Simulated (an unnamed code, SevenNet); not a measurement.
## Volume per atom of rutile GeO2 at several levels of theory

No measured value is used here.

| level (code) | value (Å³/atom) |
|---|---|
| SevenNet-l3i5 (SevenNet) | 9.73 |
| LDA (unnamed code) | 9.16 |
| PBE (unnamed code) | 9.75 |
| PBE-D4 (unnamed code) | 9.55 |
| r²SCAN+rVV10 (unnamed code) | ___ |
| HSE06 (unnamed code) | ___ |

### Question
What belongs in the gaps?

### Answer

- r²SCAN+rVV10 (unnamed code), value (Å³/atom): 9.25
- HSE06 (unnamed code), value (Å³/atom): 9.27

Cutoffs and k meshes differ between the levels. The unnamed code's density-functional and Hartree–Fock values are scalar-relativistic unless marked +SOC, with PAW data made under PBE.

Machine-learned potentials (SevenNet-l3i5) are trained on DFT data, which may include these solids.
